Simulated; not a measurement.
Input:

Input:
```yaml
crystal:
  periodic: [false, false, false]
  atoms:
    - {symbol: O, position_ang: [0.44187469, 1.33485861, 0.12974526]}
    - {symbol: C, position_ang: [-0.05433681, 0.28429606, 0.03240259]}
    - {symbol: N, position_ang: [1.01706973, -0.94595571, -0.13354246]}
    - {symbol: C, position_ang: [-1.45221658, -0.19963021, 0.02418072]}
    - {symbol: H, position_ang: [0.82672373, -1.72574334, 0.50046318]}
    - {symbol: H, position_ang: [-2.11892134, 0.65910120, 0.05169695]}
    - {symbol: H, position_ang: [-1.64770358, -0.79921607, -0.86796571]}
    - {symbol: H, position_ang: [-1.63131075, -0.83031322, 0.89974415]}
    - {symbol: H, position_ang: [1.94584384, -0.56465997, 0.06579244]}
    - {symbol: H, position_ang: [1.01020268, -1.30434259, -1.09239559]}
basis:
  gaussian:
    orbitals: cc-pVTZ
total_charge: 1
magnetization: {spin_polarized: false}
correlation: {method: ccsd_t, electrons: outside_noble_gas}
```

Q: What final total energy does it print?

A: -209.21166 Eh (CCSD(T)/cc-pVTZ). The basis has 204 functions. The run takes about 110 core-seconds (a rough figure).

It need not be the lowest isomer of its formula.
